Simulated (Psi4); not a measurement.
# N2 (SMILES N#N): MP2/3ZaPa-NR (density fitting, density fitting for correlation, sweep point 2), part 2 of 2

Psi4 1.11. Earlier steps stand in the parts before.

### 3 The doublet anion at the same level

input.inp

```
memory 1600 MB

molecule {
  -1 2
  N      0.87966751    -0.28402584     0.45315632
  N     -0.87966751     0.28402584    -0.45315632
  units au
  symmetry c1
}

set basis 3ZaPa-NR
set reference uhf
set puream true
set scf_type df
set num_frozen_docc 2
set maxiter 100

result = energy("mp2")
```

Run with:

```sh
$ psi4 -n 1 input.inp input.out
```

input.out:

```text
Psi4 1.11 release

   => Loading Basis Set <=

    Name: 3ZAPA-NR
    Role: ORBITAL
    Keyword: BASIS

         ---------------------------------------------------------
                                   SCF
                              UHF Reference
                        1 Threads,   1525 MiB Core
         ---------------------------------------------------------

  ==> Geometry <==

    Molecular point group: c1
    Full point group: D_inf_h

    Geometry (in Bohr), charge = -1, multiplicity = 2:

       Center              X                  Y                   Z               Mass
    ------------   -----------------  -----------------  -----------------  -----------------
         N            1.029483490054    -0.000000000000     0.000000000000    14.003074004430
         N           -1.029483490054     0.000000000000    -0.000000000000    14.003074004430

  Running in c1 symmetry.

  Rotational constants: A = ************  B =      2.02816  C =      2.02816 [cm^-1]
  Rotational constants: A = ************  B =  60802.68835  C =  60802.68835 [MHz]
  Nuclear repulsion =   23.798341825492368

  Charge       = -1
  Multiplicity = 2
  Electrons    = 15
  Nalpha       = 8
  Nbeta        = 7

  ==> Algorithm <==

  SCF Algorithm Type is DF.
  DIIS enabled.
  MOM disabled.
  Fractional occupation disabled.
  Guess Type is SAD.
  Energy threshold   = 1.00e-08
  Density threshold  = 1.00e-08
  Integral threshold = 1.00e-12

  ==> Primary Basis <==

  Basis Set: 3ZAPA-NR
    Blend: 3ZAPA-NR
    Number of shells: 26
    Number of basis functions: 78
    Number of Cartesian functions: 90
    Spherical Harmonics?: true
    Max angular momentum: 3

   => Loading Basis Set <=

    Name: (3ZAPA-NR AUX)
    Role: JKFIT
    Keyword: DF_BASIS_SCF

  ==> Integral Setup <==

  DFHelper Memory: AOs need 0.015 GiB; user supplied 1.118 GiB.
  SCF_SUBTYPE=INCORE selected. In-core MEM_DF algorithm will be used.
  Using in-core AOs.

  ==> MemDFJK: Density-Fitted J/K Matrices <==

    J tasked:                   Yes
    K tasked:                   Yes
    wK tasked:                   No
    Memory [MiB]:              1144
    Algorithm:                 Core
    Schwarz Cutoff:           1E-12
    Mask sparsity (%):       0.0000
    Fitting Condition:        1E-10

   => Auxiliary Basis Set <=

  Basis Set: (3ZAPA-NR AUX)
    Blend: AUG-CC-PVQZ-JKFIT
    Number of shells: 68
    Number of basis functions: 284
    Number of Cartesian functions: 396
    Spherical Harmonics?: true
    Max angular momentum: 5

  Minimum eigenvalue in the overlap matrix is 8.5828356669E-05.
  Reciprocal condition number of the overlap matrix is 1.4831489640E-05.
    Using symmetric orthogonalization.

  ==> Pre-Iterations <==

  SCF Guess: Superposition of Atomic Densities via on-the-fly atomic UHF (no occupation information).

   -------------------------
    Irrep   Nso     Nmo
   -------------------------
     A         78      78
   -------------------------
    Total      78      78
   -------------------------

  ==> Iterations <==

                           Total Energy        Delta E     RMS |[F,P]|

   @DF-UHF iter SAD:  -108.08793154202134   -1.08088e+02   0.00000e+00
   @DF-UHF iter   1:  -108.80726291115502   -7.19331e-01   4.72591e-03 ADIIS/DIIS
   @DF-UHF iter   2:  -108.86891346542757   -6.16506e-02   2.51678e-03 ADIIS/DIIS
   @DF-UHF iter   3:  -108.88360600120376   -1.46925e-02   2.65260e-04 ADIIS/DIIS
   @DF-UHF iter   4:  -108.88418523032648   -5.79229e-04   9.68347e-05 DIIS
   @DF-UHF iter   5:  -108.88433206347830   -1.46833e-04   6.14841e-05 DIIS
   @DF-UHF iter   6:  -108.88444894590667   -1.16882e-04   3.70503e-05 DIIS
   @DF-UHF iter   7:  -108.88450317426076   -5.42284e-05   8.74395e-06 DIIS
   @DF-UHF iter   8:  -108.88450477647585   -1.60222e-06   2.52620e-06 DIIS
   @DF-UHF iter   9:  -108.88450483577978   -5.93039e-08   6.15364e-07 DIIS
   @DF-UHF iter  10:  -108.88450483941108   -3.63130e-09   1.29853e-07 DIIS
   @DF-UHF iter  11:  -108.88450483956784   -1.56760e-10   2.36247e-08 DIIS
   @DF-UHF iter  12:  -108.88450483957358   -5.74119e-12   4.69661e-09 DIIS
  Energy and wave function converged.

  ==> Post-Iterations <==

   @Spin Contamination Metric:   7.019920655E-03
   @S^2 Expected:                7.500000000E-01
   @S^2 Observed:                7.570199207E-01
   @S   Expected:                5.000000000E-01
   @S   Observed:                5.000000000E-01

    Orbital Energies [Eh]
    ---------------------

    Alpha Occupied:

       1A    -15.318503     2A    -15.315207     3A     -1.144014
       4A     -0.481003     5A     -0.368251     6A     -0.313118
       7A     -0.288318     8A      0.071847

    Alpha Virtual:

       9A      0.246848    10A      0.310543    11A      0.318231
      12A      0.329928    13A      0.330532    14A      0.364572
      15A      0.372549    16A      0.493911    17A      0.536517
      18A      0.659860    19A      0.659958    20A      0.691665
      21A      0.749559    22A      0.820830    23A      0.824902
      24A      0.825091    25A      0.829794    26A      0.841740
      27A      0.868514    28A      1.099607    29A      1.104587
      30A      1.171866    31A      1.186421    32A      1.448620
      33A      1.531031    34A      1.545702    35A      1.561783
      36A      1.737283    37A      1.737610    38A      1.752836
      39A      1.921449    40A      1.939115    41A      2.141144
      42A      2.141445    43A      2.437894    44A      2.443683
      45A      2.550469    46A      3.102902    47A      4.176551
      48A      4.189133    49A      4.298153    50A      4.343490
      51A      4.344236    52A      4.442605    53A      4.442609
      54A      4.631737    55A      4.638946    56A      4.664175
      57A      4.668740    58A      4.787154    59A      4.931244
      60A      4.931246    61A      5.121371    62A      5.604078
      63A      5.604104    64A      5.606697    65A      5.607676
      66A      5.629883    67A      5.724492    68A      5.724590
      69A      5.820980    70A      5.821133    71A      6.100530
      72A      6.103949    73A      6.774666    74A      7.108306
      75A      7.450863    76A      7.457892    77A      7.841382
      78A     17.941463

    Beta Occupied:

       1A    -15.306245     2A    -15.302688     3A     -1.116526
       4A     -0.416396     5A     -0.285345     6A     -0.278574
       7A     -0.245397

    Beta Virtual:

       8A      0.251396     9A      0.315700    10A      0.321081
      11A      0.329191    12A      0.332102    13A      0.341864
      14A      0.374935    15A      0.505470    16A      0.535029
      17A      0.546416    18A      0.665047    19A      0.665246
      20A      0.697437    21A      0.750204    22A      0.831193
      23A      0.840610    24A      0.840926    25A      0.844506
      26A      0.873859    27A      0.891843    28A      1.108250
      29A      1.129700    30A      1.185890    31A      1.205379
      32A      1.461855    33A      1.551383    34A      1.563508
      35A      1.574509    36A      1.754641    37A      1.755120
      38A      1.766367    39A      1.942313    40A      1.967803
      41A      2.174708    42A      2.174921    43A      2.446933
      44A      2.470920    45A      2.563451    46A      3.112250
      47A      4.195626    48A      4.223473    49A      4.303816
      50A      4.356068    51A      4.359680    52A      4.460902
      53A      4.460938    54A      4.645440    55A      4.667534
      56A      4.674737    57A      4.689522    58A      4.799370
      59A      4.954305    60A      4.954338    61A      5.132589
      62A      5.611384    63A      5.635347    64A      5.635671
      65A      5.636248    66A      5.640269    67A      5.754470
      68A      5.754630    69A      5.837930    70A      5.839418
      71A      6.104163    72A      6.130433    73A      6.783648
      74A      7.117224    75A      7.454355    76A      7.478228
      77A      7.852663    78A     17.950344

    Final Occupation by Irrep:
              A
    DOCC [     7 ]
    SOCC [     1 ]
    NA   [     8 ]
    NB   [     7 ]

  @DF-UHF Final Energy:  -108.88450483957358

   => Energetics <=

    Nuclear Repulsion Energy =             23.7983418254923684
    One-Electron Energy =                -199.2579548725974519
    Two-Electron Energy =                  66.5751082075314997
    Total Energy =                       -108.8845048395735802

  UHF NO Occupations:
  HONO-2 :    6  A 1.9992041
  HONO-1 :    7  A 1.9977321
  HONO-0 :    8  A 1.0000000
  LUNO+0 :    9  A 0.0022679
  LUNO+1 :   10  A 0.0007959
  LUNO+2 :   11  A 0.0003924
  LUNO+3 :   12  A 0.0000381

Computation Completed

Properties will be evaluated at   0.000000,   0.000000,   0.000000 [a0]

Properties computed using the SCF density matrix

 Multipole Moments:

 ------------------------------------------------------------------------------------
     Multipole            Electronic (a.u.)      Nuclear  (a.u.)        Total (a.u.)
 ------------------------------------------------------------------------------------

 L = 1.  Multiply by 2.5417464519 to convert [e a0] to [Debye]
 Dipole X            :          0.0000000            0.0000000            0.0000000
 Dipole Y            :         -0.0000000            0.0000000           -0.0000000
 Dipole Z            :          0.0000000            0.0000000            0.0000000
 Magnitude           :                                                    0.0000000

 ------------------------------------------------------------------------------------

	total time  =          1 seconds =       0.02 minutes

  //>>>>>>>>>>>>>>>>>>>>>>>>>>>>>>>>>>>//
  //               DFMP2               //
  //<<<<<<<<<<<<<<<<<<<<<<<<<<<<<<<<<<<//

   => Loading Basis Set <=

    Name: (3ZAPA-NR AUX)
    Role: RIFIT
    Keyword: DF_BASIS_MP2

	 --------------------------------------------------------
	                          DF-MP2
	      2nd-Order Density-Fitted Moller-Plesset Theory
	              UMP2 Wavefunction,   1 Threads

	 --------------------------------------------------------

	 --------------------------------------------------------
	                 NBF =    78, NAUX =   336
	 --------------------------------------------------------
	   CLASS    FOCC     OCC    AOCC    AVIR     VIR    FVIR
	   ALPHA       2       8       6      70      70       0
	    BETA       2       7       5      71      71       0
	 --------------------------------------------------------

	-----------------------------------------------------------
	 ==================> DF-MP2 Energies <====================
	-----------------------------------------------------------
	 Reference Energy          =    -108.8845048395735802 [Eh]
	 Singles Energy            =      -0.0000000000000000 [Eh]
	 Same-Spin Energy          =      -0.1012218722623975 [Eh]
	 Opposite-Spin Energy      =      -0.2813064427965433 [Eh]
	 Correlation Energy        =      -0.3825283150589408 [Eh]
	 Total Energy              =    -109.2670331546325144 [Eh]
	-----------------------------------------------------------
	 ================> DF-SCS-MP2 Energies <==================
	-----------------------------------------------------------
	 SCS Same-Spin Scale       =       0.3333333333333333 [-]
	 SCS Opposite-Spin Scale   =       1.2000000000000000 [-]
	 SCS Same-Spin Energy      =      -0.0337406240874658 [Eh]
	 SCS Opposite-Spin Energy  =      -0.3375677313558520 [Eh]
	 SCS Correlation Energy    =      -0.3713083554433178 [Eh]
	 SCS Total Energy          =    -109.2558131950168985 [Eh]
	-----------------------------------------------------------

	total time  =          0 seconds =       0.00 minutes

    Psi4 run time: 0:00:01.18
```

Wall time 2.5 s (1 thread of Intel Xeon Platinum 8375C at 2.90GHz (Ice Lake), shared host); peak memory 0.24 GiB.

### 4 Results

What follows sums up all 2 parts.

At MP2/3ZaPa-NR (density fitting, density fitting for correlation, sweep point 2), 2 core orbitals frozen:

| quantity | value |
| --- | --- |
| singlet N2: total energy | -109.36589 Eh |
| singlet N2: HOMO energy (Hartree–Fock orbitals) | -16.82 eV |
| singlet N2: LUMO energy (Hartree–Fock orbitals) | 2.64 eV |
| singlet N2: HOMO–LUMO gap (Hartree–Fock orbitals) | 19.46 eV |
| singlet N2: correlation energy (2 core orbitals frozen) | -375.1 mEh |
| doublet anion: total energy | -109.26703 Eh |
| doublet anion: HOMO energy (Hartree–Fock orbitals) (highest over α and β) | 1.96 eV |
| doublet anion: LUMO energy (Hartree–Fock orbitals) (lowest over α and β) | 6.72 eV |
| doublet anion: correlation energy (2 core orbitals frozen) | -382.5 mEh |
| doublet anion: ⟨S²⟩ of the reference determinant | 0.757 |
| vertical electron affinity (to the doublet anion) | -2.690 eV |

The anion lies 2.69 eV (260 kJ/mol) above the neutral: the electron isn't bound at this level, and such a value depends on the basis. Without diffuse functions anions come out too high. The HOMO (doublet anion) lies at positive energy, 1.96 eV: the electron is unbound at this level or held by a compact basis; values depend on the basis.
